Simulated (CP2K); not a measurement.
# C2H4OS (thioacetic acid): AM1

Aim: the vertical ionisation energy of C2H4OS (thioacetic acid) at AM1, from 2 runs. 

The calculation is run with CP2K 2026.2.

3 further runs of the same task are left out: 1 that didn't finish, 2 set aside as unsound or not needed.

## Step 1: The system as given

C2H4OS has 8 atoms, charge 0, and is taken as a singlet. SMILES: `CC(=O)S`. The coordinates come from a PBE0-D4/def2-TZVP relaxation. This is one conformer, not always the lowest.

Bond lengths: C1–C2 1.502 Å, C2–O3 1.197 Å, C2–S4 1.790 Å, C1–H5 1.089 Å, C1–H6 1.091 Å, C1–H7 1.093 Å, S4–H8 1.343 Å. Angles: C1–C2–O3 124.3°, C1–C2–S4 112.8°, O3–C2–S4 122.9°, C2–C1–H5 109.1°, C2–C1–H6 111.9°, C2–C1–H7 108.4°, C2–S4–H8 94.2°, H5–C1–H6 110.6°, H5–C1–H7 108.7°, H6–C1–H7 108.0°.

## Step 2: The energy at AM1

File job.inp:

```
&global
  project_name job
  run_type ENERGY
  print_level MEDIUM
&end global

&force_eval
  method QS
  &dft
    charge 0
    multiplicity 1
    &qs
      method AM1
      eps_default 1.0E-10
      &se
        &coulomb
          cutoff [angstrom] 50
          rc_range [angstrom] 0
        &end coulomb
        &exchange
          cutoff [angstrom] 50
          rc_range [angstrom] 0
        &end exchange
      &end se
    &end qs
    ! isolated system
    &poisson
      periodic NONE
      poisson_solver ANALYTIC
    &end poisson
    ! self-consistent field
    &scf
      scf_guess ATOMIC
      eps_scf 1.0E-07
      max_scf 150
      added_mos 2
      &diagonalization
        algorithm STANDARD
      &end diagonalization
      &mixing
        method DIRECT_P_MIXING
        alpha 0.4
      &end mixing
    &end scf
    &print
      &moments
        periodic F
        reference COM
        max_moment 1
      &end moments
      &mo ON
        energies T
        occupation_numbers T
        ndigits 6
        &each
          qs_scf 0
        &end each
        add_last NUMERIC
      &end mo
      &hirshfeld OFF
      &end hirshfeld
    &end print
  &end dft
  ! structure
  &subsys
    &cell
      abc [angstrom] 14 16.2 13.8
      periodic NONE
    &end cell
    &coord
      C      0.009370     1.055190    -0.001860
      C      0.278630    -0.411990    -0.177640
      O      1.155120    -0.860900    -0.857880
      S     -0.880520    -1.440710     0.717560
      H      0.927940     1.610960    -0.185020
      H     -0.384160     1.280630     0.989940
      H     -0.737970     1.359090    -0.739990
      H     -0.368420    -2.592290     0.254890
    &end coord
    &topology
      &center_coordinates
      &end center_coordinates
    &end topology
  &end subsys
&end force_eval
```

Started as:

```
$ OMP_NUM_THREADS=1 cp2k.psmp -i job.inp -o job.out
```

The program printed:

```text
CP2K| version string:                                       CP2K version 2026.2
[...]
 GLOBAL| Method name                                                        CP2K
[...]
 GLOBAL| Run type                                                         ENERGY
[...]
                             - Atoms:                                          8
[...]
                             - Spherical basis functions:                     20
[...]
 Number of electrons:                                                         24
[...]
     1 P_Mix/Diag. 0.40E+00    0.0     0.81025391       -24.7727627270 -2.48E+01
[...]
    21 DIIS/Diag.  0.85E-07    0.0     0.00000008       -30.3509632016 -8.53E-14
  *** SCF run converged in    21 steps ***
  Core-core repulsion energy [eV]:                           1456.30400375289764
  Core Hamiltonian energy [eV]:                             -1321.59261369236310
  Two-electron integral energy [eV]:                        -1921.20620030988130
  Electronic energy [eV]:                                   -2282.19571384730398
  Total energy [eV]:                                         -825.89171009440611
  Atomic reference energy [eV]:                               824.36951566609503
  Heat of formation [kcal/mol]:                               -35.10264020469272
[...]
 SE_DIPOLE| Moment [Debye]          0.47222924      -0.95963198      -0.19075476
 SE_DIPOLE| Derivative [a.u.]       0.00000000       0.00000000       0.00000000
 ENERGY| Total FORCE_EVAL ( QS ) energy [hartree]            -30.350963201579923
[...]
```

It took 0.22 s on 1 thread of Arm Neoverse V2, shared host.

## Step 3: The doublet cation, same level

File molecule.inp:

```
&GLOBAL
  PROJECT molecule
  RUN_TYPE ENERGY
  PRINT_LEVEL MEDIUM
&END GLOBAL

&FORCE_EVAL
  METHOD QS
  &DFT
    CHARGE 1
    MULTIPLICITY 2
    UKS T
    &QS
      METHOD AM1
      EPS_DEFAULT 1.0E-10
      &SE
        &COULOMB
          CUTOFF [angstrom] 50
          RC_RANGE [angstrom] 0
        &END COULOMB
        &EXCHANGE
          CUTOFF [angstrom] 50
          RC_RANGE [angstrom] 0
        &END EXCHANGE
      &END SE
    &END QS
    &POISSON
      PERIODIC NONE
      POISSON_SOLVER ANALYTIC
    &END POISSON
    # self-consistent field
    &SCF
      SCF_GUESS ATOMIC
      EPS_SCF 1.0E-07
      MAX_SCF 150
      ADDED_MOS 2
      &DIAGONALIZATION
        ALGORITHM STANDARD
      &END DIAGONALIZATION
      &MIXING
        METHOD DIRECT_P_MIXING
        ALPHA 0.4
      &END MIXING
    &END SCF
    # extra output
    &PRINT
      &MOMENTS
        PERIODIC F
        REFERENCE COM
        MAX_MOMENT 1
      &END MOMENTS
      &MO ON
        ENERGIES T
        OCCUPATION_NUMBERS T
        NDIGITS 6
        &EACH
          QS_SCF 0
        &END EACH
        ADD_LAST NUMERIC
      &END MO
      &HIRSHFELD OFF
      &END HIRSHFELD
    &END PRINT
  &END DFT
  &SUBSYS
    &CELL
      ABC 14 16.2 13.8
      PERIODIC NONE
    &END CELL
    &COORD
      C      0.009370     1.055190    -0.001860
      C      0.278630    -0.411990    -0.177640
      O      1.155120    -0.860900    -0.857880
      S     -0.880520    -1.440710     0.717560
      H      0.927940     1.610960    -0.185020
      H     -0.384160     1.280630     0.989940
      H     -0.737970     1.359090    -0.739990
      H     -0.368420    -2.592290     0.254890
    &END COORD
    &TOPOLOGY
      &CENTER_COORDINATES
      &END CENTER_COORDINATES
    &END TOPOLOGY
  &END SUBSYS
&END FORCE_EVAL
```

Started as:

```
$ OMP_NUM_THREADS=1 cp2k.psmp -i molecule.inp > molecule.out 2>&1
```

The program printed:

```text
CP2K| version string:                                       CP2K version 2026.2
[...]
 GLOBAL| Method name                                                        CP2K
[...]
 GLOBAL| Run type                                                         ENERGY
[...]
                             - Atoms:                                          8
[...]
                             - Spherical basis functions:                     20
[...]
 Number of electrons:                                                         12
[...]
     1 P_Mix/Diag. 0.40E+00    0.0     0.40225838       -24.2894029367 -2.43E+01
[...]
    37 DIIS/Diag.  0.85E-07    0.0     0.00000008       -30.0001366973 -1.28E-13
  *** SCF run converged in    37 steps ***
  Core-core repulsion energy [eV]:                           1456.30400375289764
  Core Hamiltonian energy [eV]:                             -1269.64622926811649
  Two-electron integral energy [eV]:                        -2006.00601980843658
  Electronic energy [eV]:                                   -2272.64923917233455
  Total energy [eV]:                                         -816.34523541943702
  Atomic reference energy [eV]:                               824.36951566609503
  Heat of formation [kcal/mol]:                               185.04431310564738
[...]
 SE_DIPOLE| Moment [Debye]          2.60782484       1.30216949      -1.84587681
 SE_DIPOLE| Derivative [a.u.]       0.00000000       0.00000000       0.00000000
 ENERGY| Total FORCE_EVAL ( QS ) energy [hartree]            -30.000136697301677
[...]
```

It took 0.26 s on 1 thread of Arm Neoverse V2, shared host.

## Step 4: Results

Level: AM1.

| quantity | value |
| --- | --- |
| singlet C2H4OS: total energy | -30.35096 Eh |
| singlet C2H4OS: dipole moment | 1.09 D |
| singlet C2H4OS: HOMO energy | -9.92 eV |
| singlet C2H4OS: LUMO energy | 0.23 eV |
| singlet C2H4OS: HOMO–LUMO gap | 10.14 eV |
| singlet C2H4OS: heat of formation | -35.1 kcal/mol |
| doublet cation: total energy | -30.00014 Eh |
| doublet cation: HOMO energy (highest over α and β) | -16.58 eV |
| doublet cation: LUMO energy (lowest over α and β) | -9.17 eV |
| doublet cation: heat of formation | 185.0 kcal/mol |
| vertical ionisation energy (to the doublet cation) | 9.546 eV |

In words: Removing an electron at fixed nuclei costs 9.55 eV (220 kcal/mol).
